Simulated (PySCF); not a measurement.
Compounds:
1. SMILES C(=N/[H])/CCO[SiH2]O, C3H9NO2Si
2. SMILES Cl/C=C/Cl, C2H2Cl2
3. `CO[SiH2]/C=C(\CCl)[SiH2]Cl`, C4H10Cl2OSi2
4. 2-methyl-3-oxopropanenitrile (SMILES C[C@H](C#N)C=O)
5. SMILES OC(F)(F)F, CHF3O
6. SMILES CO[SiH2]/C=C(/O[SiH3])[SiH2]Cl, C3H11ClO2Si3
7. `InChI=1S/C4H7N4PSi/c5-3-10(6,9)8-2-1-7-4-8/h1-2,4H,6,9H2/t10-/m1/s1`

Level of theory: shieldings: GIAO PBE0/pcSseg-1, coordinates at the GFN2-xTB level, in PySCF (averaged over atoms made equivalent by symmetry, fast rotation or ring inversion, single conformer, no solvent, no relativistic terms).

Referencing at the same level of theory: ¹H and ¹³C vs TMS. Shifts are as computed. Against solution values, carbons near 30 ppm lie about +3 ppm off and those near 130 ppm about +5 ppm; carbons on Cl a further +6 ppm. Of 1211 compounds with measured shifts, 218 miss one by over three times the rms of a fit or turn the order of signals round; such compounds aren't used in these exercises. Carbons bonded to Cl come out too deshielded. OH and NH positions are gas-phase values without hydrogen bonding to other molecules.

Q: Which show a ¹H signal above 9 ppm from a carbon-bound hydrogen?

A: 4 (9.52: hydrogen on an aldehyde carbonyl carbon).

Q: Which show a ¹³C signal above 185 ppm?

A: 4 (197.7: aldehyde carbonyl carbon).

Q: Which give exactly 1 ¹³C signal?

A: 2 (δ 134.1); 5 (δ 130.1).

Timing: 7 timed runs behind this (PBE0/pcSseg-1 NMR shielding; inputs of 6 to 20 atoms) needed 3.7 s to 2.7 min of wall time each (median 59 s), on one thread of various Arm Neoverse and Intel Xeon processors (where recorded). Some hosts were shared with other jobs, which can slow a run.
